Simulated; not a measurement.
## Nudged elastic band run: Al$_{2}$H$_{4}$

Input file:

```yaml
crystal:
  periodic: [false, false, false]
  atoms:
    - { symbol: Al, position_ang: [-0.669955, -1.108469, -0.122723] }
    - { symbol: Al, position_ang: [0.682958, 1.087964, 0.108687] }
    - { symbol: H, position_ang: [-2.249347, -1.109706, -0.442535] }
    - { symbol: H, position_ang: [0.018859, -2.555968, 0.041813] }
    - { symbol: H, position_ang: [1.397593, 1.785672, -1.15595] }
    - { symbol: H, position_ang: [0.861992, 1.836607, 1.524408] }
basis:
  gaussian: { orbitals: def2-SVP }
hamiltonian:
  xc: pbe
  dispersion: d4
neb:
  order_check: false
  images: 8
  f_tol: 0.05
  max_iterations: 60
  climbing: false
  final_atoms:
    - { symbol: Al, position_ang: [-0.49421023, -0.89111901, -0.29680988] }
    - { symbol: Al, position_ang: [0.85632978, 1.18916047, -0.40311362] }
    - { symbol: H, position_ang: [-2.03135052, -0.71207183, -0.69077221] }
    - { symbol: H, position_ang: [0.35890336, -2.23647806, -0.18201601] }
    - { symbol: H, position_ang: [-0.0733895, 0.1972256, 1.00146751] }
    - { symbol: H, position_ang: [1.42581713, 2.38938283, 0.5249442] }
  initial_path:
    images:
      - { positions_ang: [[-0.669955, -1.108469, -0.122723], [0.682958, 1.087964, 0.108687], [-2.249347, -1.109706, -0.442535], [0.018859, -2.555968, 0.041813], [1.397593, 1.785672, -1.15595], [0.861992, 1.836607, 1.524408]] }
      - { positions_ang: [[-0.61745562, -1.03835672, -0.15358976], [0.68995543, 1.15670817, 0.10085], [-2.16269178, -1.09675505, -0.22444159], [0.04915271, -2.39081168, -0.25752821], [1.37961562, 1.32253067, -0.94322518], [0.70352365, 1.98278461, 1.43163474]] }
      - { positions_ang: [[-0.56495625, -0.96824443, -0.18445652], [0.69695285, 1.22545234, 0.09301301], [-2.07603655, -1.0838041, -0.00634819], [0.07944642, -2.22565537, -0.55686941], [1.36163823, 0.85938933, -0.73050036], [0.5450553, 2.12896223, 1.33886148]] }
      - { positions_ang: [[-0.51245687, -0.89813215, -0.21532328], [0.70395028, 1.2941965, 0.08517601], [-1.98938133, -1.07085314, 0.21174522], [0.10974012, -2.06049905, -0.85621062], [1.34366085, 0.396248, -0.51777555], [0.38658694, 2.27513984, 1.24608821]] }
      - { positions_ang: [[-0.45995749, -0.82801986, -0.24619003], [0.71094771, 1.36294067, 0.07733901], [-1.9027261, -1.05790219, 0.42983862], [0.14003383, -1.89534273, -1.15555183], [1.32568346, -0.06689334, -0.30505073], [0.22811859, 2.42131745, 1.15331495]] }
      - { positions_ang: [[-0.44043029, -0.80386986, -0.26553302], [0.73021124, 1.37418472, 0.02047228], [-1.87850427, -1.01372062, 0.40225671], [0.17781654, -1.85984385, -1.18042172], [1.16224096, -0.24338738, -0.06533767], [0.29076583, 2.48273699, 1.04226342]] }
      - { positions_ang: [[-0.45387528, -0.82568215, -0.27335224], [0.76174087, 1.32792866, -0.0854242], [-1.91671583, -0.93830842, 0.12899948], [0.22308824, -1.9540024, -0.93082029], [0.85333335, -0.13323414, 0.20136362], [0.57452865, 2.45939845, 0.91293362]] }
      - { positions_ang: [[-0.46732026, -0.84749443, -0.28117145], [0.79327051, 1.2816726, -0.19132067], [-1.9549274, -0.86289623, -0.14425775], [0.26835995, -2.04816095, -0.68121886], [0.54442573, -0.02308089, 0.46806492], [0.85829148, 2.43605991, 0.78360381]] }
      - { positions_ang: [[-0.48076525, -0.86930672, -0.28899067], [0.82480014, 1.23541653, -0.29721714], [-1.99313896, -0.78748403, -0.41751498], [0.31363165, -2.1423195, -0.43161744], [0.23551811, 0.08707235, 0.73476622], [1.1420543, 2.41272137, 0.65427401]] }
      - { positions_ang: [[-0.49421023, -0.89111901, -0.29680988], [0.85632978, 1.18916047, -0.40311362], [-2.03135052, -0.71207183, -0.69077221], [0.35890336, -2.23647806, -0.18201601], [-0.0733895, 0.1972256, 1.00146751], [1.42581713, 2.38938283, 0.5249442]] }
```

Run as:

```bash
$ dft run input.yaml --threads 1 --pin off --max-ram 2048MiB --backend cpu --events-out ev --progress --plain --runs-dir out
```

Output, in part (warnings, iteration lines, the closing report on the highest movable image, with atoms numbered from 0):

```
NEB end point (image 0): max|allowed force component| = 1.984e-3 eV/Å (the criterion of neb.relax_end_points is 1.000e-2)
NEB end point (image 9): max|allowed force component| = 1.517e-2 eV/Å (the criterion of neb.relax_end_points is 1.000e-2)
NEB iter   1: max|band force component| = 1.241e1 eV/Å  barrier→ = 3.9806 eV  barrier← = 3.8511 eV  Δτ_max = 0.2000 Å  (325 SCF iters)
NEB iter   2: max|band force component| = 5.179e0 eV/Å  barrier→ = 1.5641 eV  barrier← = 1.4347 eV  Δτ_max = 0.2000 Å  (227 SCF iters)
NEB iter   3: max|band force component| = 2.578e0 eV/Å  barrier→ = 0.9612 eV  barrier← = 0.8317 eV  Δτ_max = 0.2000 Å  (201 SCF iters)
NEB iter   4: max|band force component| = 1.033e0 eV/Å  barrier→ = 0.7533 eV  barrier← = 0.6238 eV  Δτ_max = 0.2000 Å  (203 SCF iters)
NEB iter   5: max|band force component| = 8.473e-1 eV/Å  barrier→ = 0.5947 eV  barrier← = 0.4653 eV  Δτ_max = 0.2000 Å  (195 SCF iters)
NEB iter   6: max|band force component| = 8.880e-1 eV/Å  barrier→ = 0.5238 eV  barrier← = 0.3943 eV  Δτ_max = 0.2000 Å  (199 SCF iters)
NEB iter   7: max|band force component| = 9.411e-1 eV/Å  barrier→ = 0.5021 eV  barrier← = 0.3727 eV  Δτ_max = 0.1014 Å  (190 SCF iters)
NEB iter   8: max|band force component| = 5.868e-1 eV/Å  barrier→ = 0.4298 eV  barrier← = 0.3003 eV  Δτ_max = 0.0993 Å  (179 SCF iters)
NEB iter   9: max|band force component| = 3.990e-1 eV/Å  barrier→ = 0.3737 eV  barrier← = 0.2442 eV  Δτ_max = 0.1994 Å  (183 SCF iters)
NEB iter  10: max|band force component| = 3.732e-1 eV/Å  barrier→ = 0.3140 eV  barrier← = 0.1845 eV  Δτ_max = 0.1970 Å  (176 SCF iters)
NEB iter  11: max|band force component| = 5.109e-1 eV/Å  barrier→ = 0.3547 eV  barrier← = 0.2252 eV  Δτ_max = 0.0992 Å  (178 SCF iters)
NEB iter  12: max|band force component| = 1.219e-1 eV/Å  barrier→ = 0.3264 eV  barrier← = 0.1970 eV  Δτ_max = 0.1965 Å  (173 SCF iters)
NEB iter  13: max|band force component| = 7.206e-2 eV/Å  barrier→ = 0.3283 eV  barrier← = 0.1988 eV  Δτ_max = 0.0800 Å  (167 SCF iters)
NEB iter  14: max|band force component| = 7.914e-2 eV/Å  barrier→ = 0.3286 eV  barrier← = 0.1991 eV  Δτ_max = 0.0144 Å  (172 SCF iters)
NEB iter  15: max|band force component| = 3.463e-2 eV/Å  barrier→ = 0.3284 eV  barrier← = 0.1989 eV  Δτ_max = 0.0000 Å  (322 SCF iters)
Total energy: -13245.17704948 eV, -486.7512786649 hartree
Atom 0 at    -0.508190    -0.870432    -0.633933 Å, force     0.017327    -0.000511     0.014531 eV/Å
Atom 1 at     0.636832     1.183520     0.009188 Å, force     0.006171     0.014244    -0.043681 eV/Å
Atom 2 at    -2.102790    -0.930167    -0.470894 Å, force    -0.003644     0.013427     0.015542 eV/Å
Atom 3 at     0.381855    -2.206862    -0.645394 Å, force     0.001551     0.006594     0.014315 eV/Å
Atom 4 at     0.220281     0.223382     1.344719 Å, force    -0.015711    -0.032125    -0.025201 eV/Å
Atom 5 at     1.414112     2.536659     0.350014 Å, force    -0.005694    -0.001629     0.024494 eV/Å
Dipole moment:     0.096366     0.218182    -0.145387 e Å
```

The forces met the threshold. The profile has 2 maxima (images 3, 8) with wells between them (image 5): this band takes more than one step, which may be the mechanism or a detour left from its start path. No image climbed, so the highest image needn't sit at the top of the path.

Final band (atoms are numbered from 1 in the order of the input):

```
image  path coordinate (Å)  energy (eV)  Al1–H5 (Å)
    0                 0.00         0.00        3.70
    1                 0.72         0.02        3.71
    2                 1.45         0.07        3.73
    3                 2.17         0.09        3.73
    4                 2.90         0.07        3.73
    5                 3.62         0.02        3.71
    6                 4.35         0.02        3.53
    7                 5.07         0.20        3.03
    8                 5.79         0.33        2.38
    9                 6.52         0.13        1.75
```

The run took 3.5 min on 1 thread of Arm Neoverse N1, on a shared host, peak memory 0.1 GiB.
